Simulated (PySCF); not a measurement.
Isomers of C4H8F2, mass 94.059 u with the commonest isotopes. Method used: PBE0-D3(BJ)/def2-SVP geometry optimisation, gas phase in PySCF 2.14.0. One conformer each, none proved a minimum here; rigid rotors.

**Question.** Order these by out-of-plane moment Σ m c² = (Ia + Ib − Ic)/2, largest first.
A. `[CH3:1][C@@H:2]([F:3])[C@@H:4]([CH3:5])[F:6]` with C1–C2–C4–C5 -169°
B. `[CH3:1][CH:2]([CH3:3])[CH:4]([F:5])[F:6]` with C1–C2–C4–F5 -60°
C. `[CH3:1][CH2:2][CH2:3][CH:4]([F:5])[F:6]` with C1–C2–C3–C4 -177°, C2–C3–C4–F5 61°

**Answer.** B (37.43 u·Å²), A (28.17 u·Å²), C (11.54 u·Å²).

**Question.** Order these by rotational constant C, smallest first.
A. `[CH3:1][CH2:2][CH2:3][CH:4]([F:5])[F:6]` with C1–C2–C3–C4 -177°, C2–C3–C4–F5 61° (CH3CH2CH2CHF2)
B. `[CH3:1][CH:2]([CH3:3])[CH:4]([F:5])[F:6]` with C1–C2–C4–F5 -60°
C. `[CH3:1][C@@H:2]([F:3])[C@@H:4]([CH3:5])[F:6]` with C1–C2–C4–C5 -169°

**Answer.** A (1528 MHz), C (2282 MHz), B (2383 MHz).

**Question.** Order these by rotational constant B, smallest first.
A. `[CH3:1][CH:2]([CH3:3])[CH:4]([F:5])[F:6]` with C1–C2–C4–F5 -60°
B. `[CH3:1][C@@H:2]([F:3])[C@@H:4]([CH3:5])[F:6]` with C1–C2–C4–C5 -169°
C. `[CH3:1][CH2:2][CH2:3][CH:4]([F:5])[F:6]` with C1–C2–C3–C4 -177°, C2–C3–C4–F5 61° (CH3CH2CH2CHF2)

**Answer.** C (1745 MHz), A (2816 MHz), B (2962 MHz).

```
              SMILES  point group  Ia (u·Å²)  Ib (u·Å²)  Ic (u·Å²)      κ  μa (D)  μb (D)  μc (D)
          CC(C)C(F)F           C1     107.43     179.49     212.06  -0.63    1.67    0.12    1.11
C[C@@H](F)[C@@H](C)F           C2     107.21     170.61     221.47  -0.44    0.00    0.00    2.31
            CCCC(F)F           C1      64.28     289.54     330.75  -0.93    1.86    0.49    0.93
```

Run times: 3 timed runs behind this (PBE0-D3(BJ)/def2-SVP geometry optimisation; inputs of 14 atoms) took 21 to 30 s of wall time each, on one thread of Arm Neoverse V1 (where recorded). Some hosts were shared, so the times are rough.
